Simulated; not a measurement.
Trigonal Se: elastic constant C13 by level of theory

No measured elastic constant is used here.

```tsv
level (code)	value (GPa)	cell (Å³/atom)
LDA	9.65	27.26
PBE	8.90	29.85
r²SCAN	?	29.26
HSE06	4.36	33.34
```

Task: Fill in the missing entries.

Result: 
- r²SCAN, value (GPa): 13.3

PBE, r²SCAN, HSE06: the cell comes from a level without a dispersion term, which matters for the spacing of layers, chains or molecules. Values are at the level's own equilibrium cell; LDA is at the measured cell, which is stretched for LDA (a tension of about 2.5 GPa across the chains and 1.3 GPa along them), so its C13 isn't that of an unstressed crystal. Cutoffs and k meshes differ between the levels. The program's density-functional and Hartree–Fock values are scalar-relativistic unless marked +SOC, with PAW data made under PBE.
